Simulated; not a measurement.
Reaction (substitution at a C–S bond): `C=CCSCC` + `O=CO` → `C=CCOC=O` + `CCS`

Calculated with an electronic-structure code (gas phase, PBE0-D4/def2-TZVP geometries, no zero-point term in ΔE). CCSD(T)/CBS adds triple-zeta CCSD(T) − MP2 to the extrapolated MP2 energy (def2 sets, frozen cores). This one scheme is used for every species. Functionals use def2-TZVPP. HSE06 is defined as in plane-wave codes. One conformer a species, not always the lowest.

`C=CCSCC`:

Z-matrix (Å, degrees):
```
C
C 1 1.485
S 1 1.816 2 112.0
H 1 1.094 2 111.3 3 -115.7
H 1 1.092 2 111.5 3 124.1
C 2 1.327 1 124.2 3 -114.0
H 2 1.087 1 115.8 3 63.4
C 3 1.805 1 101.1 2 63.3
H 6 1.086 2 121.4 1 -1.9
H 6 1.084 2 121.6 1 178.6
C 8 1.515 3 114.6 1 70.5
H 8 1.093 3 108.5 1 -54.4
H 8 1.093 3 104.1 1 -168.3
H 11 1.091 8 111.0 3 56.7
H 11 1.092 8 111.5 3 -63.7
H 11 1.094 8 110.4 3 177.0
```

`O=CO`:

```xyz
5

O    -1.247   -0.227    0.420
C    -0.055   -0.173    0.376
O     0.655    0.312   -0.645
H     0.623   -0.514    1.171
H     0.025    0.602   -1.322
```

`C=CCOC=O`:

```xyz
12

C     1.422   -1.679    0.574
C     0.808   -0.919   -0.320
C    -0.401   -0.112   -0.021
O    -0.142    1.245   -0.424
C    -1.170    2.080   -0.305
O    -2.259    1.799    0.102
H     2.279   -2.286    0.310
H     1.084   -1.725    1.605
H     1.167   -0.881   -1.346
H    -1.273   -0.473   -0.576
H    -0.650   -0.133    1.042
H    -0.864    3.082   -0.641
```

`CCS`:

Z-matrix (Å, degrees):
```
C
C 1 1.514
H 1 1.094 2 110.6
H 1 1.091 2 111.0 3 120.4
H 1 1.093 2 111.0 3 -119.6
S 2 1.813 1 114.1 3 -177.2
H 2 1.092 1 111.5 3 58.7
H 2 1.093 1 110.8 3 -60.2
H 6 1.343 2 96.8 1 -62.2
```

```json
{"level": "revPBE-D4", "ΔE (kJ/mol)": "48.5", "difference from CCSD(T)/CBS": "6.7"}
{"level": "BLYP-D4", "ΔE (kJ/mol)": "40.4", "difference from CCSD(T)/CBS": "-1.4"}
{"level": "B97M-V", "ΔE (kJ/mol)": "38.2", "difference from CCSD(T)/CBS": "-3.6"}
{"level": "ωB97M-V", "ΔE (kJ/mol)": "39.5", "difference from CCSD(T)/CBS": "-2.3"}
{"level": "B2PLYP", "ΔE (kJ/mol)": "34.7", "difference from CCSD(T)/CBS": "-7.1"}
{"level": "HSE06", "ΔE (kJ/mol)": "38.4", "difference from CCSD(T)/CBS": "-3.4"}
{"level": "CCSD/def2-SVP", "ΔE (kJ/mol)": "25.9", "difference from CCSD(T)/CBS": "-15.9"}
{"level": "CCSD(T)/def2-TZVPP", "ΔE (kJ/mol)": "38.0", "difference from CCSD(T)/CBS": "-3.8"}
{"level": "HF/def2-QZVPP", "ΔE (kJ/mol)": "18.5", "difference from CCSD(T)/CBS": "-23.3"}
{"level": "SCS-MP2/def2-QZVPP", "ΔE (kJ/mol)": "42.0", "difference from CCSD(T)/CBS": "0.2"}
{"level": "CCSD(T)/CBS", "ΔE (kJ/mol)": "41.8", "difference from CCSD(T)/CBS": "0"}
```

Largest T1 diagnostic among the species: 0.016.

The D4 term adds +10.5 kJ/mol with B3LYP and +6.1 kJ/mol with PBE0; it sums over pairs of atoms, weighted by their polarisabilities, and B3LYP, whose exchange is more repulsive, gets the larger term. At CCSD(T), def2-SVP lies −13.7 kJ/mol from the extrapolated value and def2-TZVPP −3.8 kJ/mol.

B3LYP here is the variant with VWN-RPA as its local correlation; programs differ in this.

CCSD(T)/CBS has its own doubt, a few kJ/mol and more with outer-core shells, so smaller differences from it don't rank the levels.

Wall-clock times of runs on species here (5 to 16 atoms): BLYP-D4/def2-TZVPP single point (4 runs), 1.1 to 3.5 s each on 2 to 4 threads, plus one NVIDIA H100 GPU for one of the runs; CCSD(T)/def2-SVP single point (4 runs), 1.1 to 3.3 s each on 2 to 4 threads, plus one NVIDIA H100 GPU for one of the runs; PBE-D4/def2-TZVPP single point (4 runs), 1.4 to 3.6 s each on 2 to 4 threads, plus one NVIDIA H100 GPU for one of the runs; MP2/def2-QZVPP single point (3 runs), 6 to 16 s each on 2 to 4 threads, plus one NVIDIA H100 GPU for one of the runs; CCSD(T)/def2-TZVPP single point (4 runs), 7.5 to 63 s each on 2 to 4 threads, plus one NVIDIA H100 GPU for one of the runs; CCSD(T)/def2-QZVPP single point, 8 min on 2 threads. They ran on various AMD EPYC and Intel Xeon processors (where recorded). Some hosts and some GPUs were shared, so the times are rough. The program was a development build.
